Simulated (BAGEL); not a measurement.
**C2H5Si (SMILES C=C[SiH2]): ROHF/6-31G(d) (density fitting with qzvpp-jkfit, spherical functions)**

What is the energy change on altering one bond length of C2H5Si at ROHF/6-31G* (density fitting with qzvpp-jkfit, spherical functions)? 

The results are computed with BAGEL 1.2.2.

## (1) Starting point

C2H5Si has 8 atoms, charge 0, and is taken as a doublet. As SMILES, `C=C[SiH2]`. The coordinates come from a PBE0-D4/def2-TZVP relaxation. This is one conformer, not always the lowest.

Bond lengths: C1–C2 1.338 Å, C2–Si3 1.837 Å, C1–H4 1.086 Å, C1–H5 1.086 Å, C2–H6 1.089 Å, Si3–H7 1.487 Å, Si3–H8 1.487 Å. Angles: C1–C2–Si3 124.1°, C1–C2–H6 118.0°, Si3–C2–H6 117.8°, C2–C1–H4 121.8°, C2–C1–H5 122.0°, C2–Si3–H7 112.1°, C2–Si3–H8 113.3°, H4–C1–H5 116.2°, H7–Si3–H8 112.2°.

## (2) A single-point energy at ROHF/6-31G(d) (density fitting with qzvpp-jkfit, spherical functions)

Contents of job.json:

```json
{ "bagel" : [

{
  "title" : "molecule",
  "basis" : "6-31gs.json",
  "df_basis" : "qzvpp-jkfit",
  "angstrom" : true,
  "geometry" : [
    { "atom" : "C", "xyz" : [      -0.408600,       0.930200,      -0.877900 ] },
    { "atom" : "C", "xyz" : [      -0.357700,       0.348900,       0.326600 ] },
    { "atom" : "Si", "xyz" : [       0.886400,      -0.913500,       0.807600 ] },
    { "atom" : "H", "xyz" : [       0.266200,       0.644900,      -1.679900 ] },
    { "atom" : "H", "xyz" : [      -1.129000,       1.708400,      -1.111700 ] },
    { "atom" : "H", "xyz" : [      -1.056700,       0.689200,       1.089200 ] },
    { "atom" : "H", "xyz" : [       1.531500,      -1.544100,      -0.375100 ] },
    { "atom" : "H", "xyz" : [       0.360000,      -1.921200,       1.765400 ] }
  ]
},

{ "title" : "rohf", "nopen" : 1 },

{ "title" : "print", "file" : "orbitals.molden", "orbitals" : true }

]}
```

The basis set 6-31G* is read from a file made from the Basis Set Exchange's data (not shown).

Command:

```bash
$ BAGEL_NUM_THREADS=1 BAGEL job.json > job.out
```

The program printed:

```text
* using 1 threads per process

  ===============================================================
  ===============================================================

  *** Geometry ***

  { "atom" : "C", "xyz" : [     -0.772142,      1.757823,     -1.658991 ] },
  { "atom" : "C", "xyz" : [     -0.675955,      0.659325,      0.617185 ] },
  { "atom" : "Si", "xyz" : [      1.675053,     -1.726265,      1.526143 ] },
  { "atom" : "H", "xyz" : [      0.503045,      1.218684,     -3.174551 ] },
  { "atom" : "H", "xyz" : [     -2.133501,      3.228408,     -2.100809 ] },
  { "atom" : "H", "xyz" : [     -1.996874,      1.302399,      2.058290 ] },
  { "atom" : "H", "xyz" : [      2.894116,     -2.917926,     -0.708836 ] },
  { "atom" : "H", "xyz" : [      0.680301,     -3.630542,      3.336123 ] },

  Number of auxiliary basis functions:      368

  Since a DF basis is specified, we compute 2- and 3-index integrals:
    o Being stored without compression. Storage requirement is 0.009 GB

  Number of basis functions:       56
  Number of electrons      :       31

    * METHOD: MOLECULE                             0.12

  *** Open-shell HF ***

  === Nuclear Repulsion ===
    90.6432122332

      * DIIS with orbital gradients will be used.

  === ROHF iteration (6-31gs.json) ===
      0       -367.36140699          0.03704553           0.04
      1       -367.45408125          0.01933428           0.04
      2       -367.47863924          0.00922483           0.04
      3       -367.48642517          0.00222577           0.04
      4       -367.48851025          0.00097521           0.04
      5       -367.48908180          0.00051636           0.04
      6       -367.48920847          0.00007816           0.04
      7       -367.48928680          0.00003112           0.04
      8       -367.48928798          0.00000933           0.04
      9       -367.48928798          0.00000297           0.04
     10       -367.48928814          0.00000123           0.04
     11       -367.48928830          0.00000051           0.04
     12       -367.48928836          0.00000017           0.04
     13       -367.48928838          0.00000005           0.04
     14       -367.48928838          0.00000002           0.04
     15       -367.48928838          0.00000001           0.04
    * SCF iteration converged.

    * S^2 (ROHF) is 0.7500

    * Permanent dipole moment:
           (    0.189664,    -0.248470,     0.145635) a.u.

    * METHOD: ROHF                                 0.76

    * METHOD: PRINT                                0.01

  ===============================================================
```

It took 1 s on 1 thread of Arm Neoverse V1, shared host.

## (3) The distorted shape

Contents of input.json:

```json
{ "bagel" : [

{
  "title" : "molecule",
  "basis" : "6-31gs.json",
  "df_basis" : "qzvpp-jkfit",
  "angstrom" : true,
  "geometry" : [
    { "atom" : "C", "xyz" : [      -0.781848,       1.308938,      -1.022207 ] },
    { "atom" : "C", "xyz" : [      -0.730948,       0.727638,       0.182293 ] },
    { "atom" : "Si", "xyz" : [       0.886400,      -0.913500,       0.807600 ] },
    { "atom" : "H", "xyz" : [      -0.107048,       1.023638,      -1.824207 ] },
    { "atom" : "H", "xyz" : [      -1.502248,       2.087138,      -1.256007 ] },
    { "atom" : "H", "xyz" : [      -1.429948,       1.067938,       0.944893 ] },
    { "atom" : "H", "xyz" : [       1.531500,      -1.544100,      -0.375100 ] },
    { "atom" : "H", "xyz" : [       0.360000,      -1.921200,       1.765400 ] }
  ]
},

{ "title" : "rohf", "nopen" : 1 },

{ "title" : "print", "file" : "orbitals.molden", "orbitals" : true }

]}
```

The basis set 6-31G* is read from a file made from the Basis Set Exchange's data (not shown).

Command:

```bash
$ BAGEL_NUM_THREADS=1 BAGEL input.json > input.out
```

The program printed:

```text
* using 1 threads per process

  ===============================================================
  ===============================================================

  *** Geometry ***

  { "atom" : "C", "xyz" : [     -1.477479,      2.473534,     -1.931691 ] },
  { "atom" : "C", "xyz" : [     -1.381292,      1.375037,      0.344484 ] },
  { "atom" : "Si", "xyz" : [      1.675053,     -1.726265,      1.526143 ] },
  { "atom" : "H", "xyz" : [     -0.202291,      1.934395,     -3.447252 ] },
  { "atom" : "H", "xyz" : [     -2.838837,      3.944119,     -2.373509 ] },
  { "atom" : "H", "xyz" : [     -2.702210,      2.018110,      1.785589 ] },
  { "atom" : "H", "xyz" : [      2.894116,     -2.917926,     -0.708836 ] },
  { "atom" : "H", "xyz" : [      0.680301,     -3.630542,      3.336123 ] },

  Number of auxiliary basis functions:      368

  Since a DF basis is specified, we compute 2- and 3-index integrals:
    o Being stored without compression. Storage requirement is 0.009 GB

  Number of basis functions:       56
  Number of electrons      :       31

    * METHOD: MOLECULE                             0.12

  *** Open-shell HF ***

  === Nuclear Repulsion ===
    80.9115306104

      * DIIS with orbital gradients will be used.

  === ROHF iteration (6-31gs.json) ===
      0       -367.31768637          0.03647030           0.04
      1       -367.41174030          0.01656179           0.04
      2       -367.43051833          0.00831155           0.04
      3       -367.43562781          0.00156149           0.04
      4       -367.43624891          0.00071289           0.04
      5       -367.43641038          0.00025700           0.04
      6       -367.43644479          0.00005251           0.04
      7       -367.43646683          0.00001846           0.04
      8       -367.43646959          0.00000805           0.04
      9       -367.43646974          0.00000355           0.04
     10       -367.43646957          0.00000157           0.04
     11       -367.43646953          0.00000064           0.04
     12       -367.43646945          0.00000025           0.04
     13       -367.43646945          0.00000008           0.04
     14       -367.43646944          0.00000003           0.04
     15       -367.43646944          0.00000002           0.04
     16       -367.43646944          0.00000001           0.04
    * SCF iteration converged.

    * S^2 (ROHF) is 0.7500

    * Permanent dipole moment:
           (   -0.093497,     0.078080,    -0.046487) a.u.

    * METHOD: ROHF                                 0.77

    * METHOD: PRINT                                0.01

  ===============================================================
```

Wall time 1 s (1 thread of Arm Neoverse V1, shared host).

## (4) Results

Level: ROHF/6-31G* (density fitting with qzvpp-jkfit, spherical functions).

```
                                                          quantity          value
                                         first shape: total energy  -367.48929 Eh
                                        first shape: dipole moment         0.88 D
                                                 first shape: ⟨S²⟩          0.750
                                     distorted shape: total energy  -367.43647 Eh
                                    distorted shape: dipole moment         0.33 D
                                             distorted shape: ⟨S²⟩          0.750
energy change with the C2–Si3 bond stretched from 1.837 to 2.388 Å       1.437 eV
```

What this shows: With the C2–Si3 bond stretched from 1.837 to 2.388 Å the energy rises by 1.44 eV (33 kcal/mol). The first shape isn't relaxed at this level, so the change isn't measured from a minimum.
